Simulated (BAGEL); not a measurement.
# FCI/STO-3G (density fitting with qzvpp-jkfit) run of BH2F (SMILES BF)

What is the vertical ionisation energy of BH2F at FCI/STO-3G (density fitting with qzvpp-jkfit)? 

The calculation is run with BAGEL 1.2.2.

3 further runs of the same task are left out: 2 that didn't finish, 1 set aside as unsound or not needed. Runs told in other sessions of the task aren't counted.

### 1 The molecule

BH2F has 4 atoms, charge 0, and is taken as a singlet. SMILES: `BF`. Geometry: relaxed at PBE0-D4/def2-TZVP.

Bond lengths: B1–F2 1.317 Å, B1–H3 1.197 Å, B1–H4 1.198 Å. Angles: F2–B1–H3 117.8°, F2–B1–H4 117.8°, H3–B1–H4 124.4°.

### 2 The energy at FCI/STO-3G (density fitting with qzvpp-jkfit)

Input file calc.json:

```json
{ "bagel" : [

{
  "title" : "molecule",
  "basis" : "sto-3g",
  "df_basis" : "qzvpp-jkfit",
  "angstrom" : true,
  "geometry" : [
    { "atom" : "B", "xyz" : [      -0.027300,      -0.004000,      -0.030800 ] },
    { "atom" : "F", "xyz" : [       1.061200,      -0.296700,       0.649900 ] },
    { "atom" : "H", "xyz" : [      -1.012500,      -0.649100,       0.186200 ] },
    { "atom" : "H", "xyz" : [       0.034200,       0.889600,      -0.825600 ] }
  ]
},

{
  "title" : "hf"
},

{
  "title" : "fci",
  "nstate" : 1,
  "ncore" : 2
}

]}
```

On the command line:

```console
$ BAGEL_NUM_THREADS=1 BAGEL calc.json > calc.out
```

The program printed:

```text
* using 1 threads per process

  ===============================================================
  ===============================================================

  *** Geometry ***

  { "atom" : "B", "xyz" : [     -0.051590,     -0.007559,     -0.058204 ] },
  { "atom" : "F", "xyz" : [      2.005377,     -0.560682,      1.228133 ] },
  { "atom" : "H", "xyz" : [     -1.913348,     -1.226621,      0.351867 ] },
  { "atom" : "H", "xyz" : [      0.064629,      1.681100,     -1.560158 ] },

  Number of auxiliary basis functions:      188

  Since a DF basis is specified, we compute 2- and 3-index integrals:
    o Being stored without compression. Storage requirement is 0.000 GB

  Number of basis functions:       12
  Number of electrons      :       16

    * METHOD: MOLECULE                             0.07

  *** RHF ***

  === Nuclear Repulsion ===
    27.1757584682

      * DIIS with orbital gradients will be used.

  === RHF iteration (sto-3g) ===
      0       -123.54947355          0.03292982           0.00
      1       -123.59823858          0.00871856           0.00
      2       -123.60151106          0.00174677           0.00
[... 6 lines of this table left out ...]
      9       -123.60171791          0.00000000           0.00
    * SCF iteration converged.

    * Permanent dipole moment:
           (    0.066345,    -0.017783,     0.041415) a.u.

    * METHOD: HF                                   0.11

  ---------------------------
        FCI calculation
  ---------------------------

  Performs exactly the same way as Knowles & Handy 1984 CPL

  o alpha-beta strings
      length:           420
  o size of the space
      determinant space:  44100
      spin-adapted space: 13860

  o single displacement lists (alpha)
      length:          6300
  o single displacement lists (beta)
      length:          6300

     guess   0:   closed 111111....           open ..........

  === FCI iteration ===

      0  0      -123.60171791     1.85e-03      0.12
      1  0      -123.67180801     8.83e-04      0.11
      2  0      -123.68337951     3.61e-04      0.12
[... 16 lines of this table left out ...]
     19  0 *    -123.68577414     4.88e-11      0.10

     * ci vector, state   0, <S^2> = 0.0000
       222222....    -0.9703198354
       2222.22...     0.0813442317
       2222a2b...     0.0648203463
       2222b2a...     0.0648203463

    * METHOD: FCI                                  1.67

  ===============================================================
```

Run time: 2.2 s. Hardware: 1 thread of Intel Xeon Platinum 8259CL at 2.50GHz (Skylake/Cascade Lake), shared host; peak memory 0.091 GiB.

### 3 The doublet cation, same level

Input file job.json:

```json
{ "bagel" : [

{
  "title" : "molecule",
  "basis" : "sto-3g",
  "df_basis" : "qzvpp-jkfit",
  "angstrom" : true,
  "geometry" : [
    { "atom" : "B", "xyz" : [      -0.027300,      -0.004000,      -0.030800 ] },
    { "atom" : "F", "xyz" : [       1.061200,      -0.296700,       0.649900 ] },
    { "atom" : "H", "xyz" : [      -1.012500,      -0.649100,       0.186200 ] },
    { "atom" : "H", "xyz" : [       0.034200,       0.889600,      -0.825600 ] }
  ]
},

{ "title" : "hf", "charge" : 2 },

{ "title" : "fci", "nstate" : 1, "charge" : 1, "ncore" : 2, "nspin" : 1 }

]}
```

On the command line:

```console
$ BAGEL_NUM_THREADS=1 BAGEL job.json > job.out
```

The program printed:

```text
* using 1 threads per process

  ===============================================================
  ===============================================================

  *** Geometry ***

  { "atom" : "B", "xyz" : [     -0.051590,     -0.007559,     -0.058204 ] },
  { "atom" : "F", "xyz" : [      2.005377,     -0.560682,      1.228133 ] },
  { "atom" : "H", "xyz" : [     -1.913348,     -1.226621,      0.351867 ] },
  { "atom" : "H", "xyz" : [      0.064629,      1.681100,     -1.560158 ] },

  Number of auxiliary basis functions:      188

  Since a DF basis is specified, we compute 2- and 3-index integrals:
    o Being stored without compression. Storage requirement is 0.000 GB

  Number of basis functions:       12
  Number of electrons      :       16

    * METHOD: MOLECULE                             0.06

  *** RHF ***

  === Nuclear Repulsion ===
    27.1757584682

      * DIIS with orbital gradients will be used.

  === RHF iteration (sto-3g) ===
      0       -122.28415007          0.04904697           0.00
      1       -122.29772296          0.05916937           0.00
      2       -122.36847782          0.00492532           0.00
[... 8 lines of this table left out ...]
     11       -122.37067338          0.00000000           0.00
    * SCF iteration converged.

    * Permanent dipole moment:
           (    1.897439,    -0.510440,     1.186782) a.u.

    * METHOD: HF                                   0.09

  ---------------------------
        FCI calculation
  ---------------------------

  Performs exactly the same way as Knowles & Handy 1984 CPL

  o alpha-beta strings
      length:           462
  o size of the space
      determinant space:  52920
      spin-adapted space: 27720

  o single displacement lists (alpha)
      length:          6300
  o single displacement lists (beta)
      length:          7560

     guess   0:   closed 11111.....           open .....1....

  === FCI iteration ===

      0  0      -123.20060537     1.83e-03      0.11
      1  0      -123.31248548     7.72e-04      0.11
      2  0      -123.32478413     3.74e-04      0.11
[... 16 lines of this table left out ...]
     19  0      -123.32733818     1.61e-10      0.11
    ** throwing out 1 trial vectors **
     20  0 *    -123.32733818     6.28e-11      0.08

     * ci vector, state   0, <S^2> = 0.7500
       22222a....    -0.9356069678
       222a22....    -0.1791525426
       22ba22a...    -0.0958809522
       22a22ab...    -0.0945548478
       22aa22b...     0.0849342465
       22b22aa...     0.0846415547
       2222ba..a.     0.0639090015
       2222ab..a.     0.0570993012
       222a2b...a     0.0566449113
       2222.a..2.    -0.0538298562
       222ab2.a..    -0.0521475970

    * METHOD: FCI                                  2.06

  ===============================================================
```

It took 2.5 s on 1 thread of Intel Xeon Platinum 8259CL at 2.50GHz (Skylake/Cascade Lake), shared host; peak memory 0.14 GiB.

### 4 What came out

At FCI/STO-3G (density fitting with qzvpp-jkfit), 2 core orbitals frozen:

| quantity | value |
| --- | --- |
| singlet BH2F: total energy | -123.68577 Eh |
| doublet cation: total energy | -123.32734 Eh |
| vertical ionisation energy (to the doublet cation) | 9.754 eV |

**Reading.** The vertical ionisation energy comes to 9.75 eV (225 kcal/mol). In a minimal basis such a difference can be off by several eV, whatever the method.
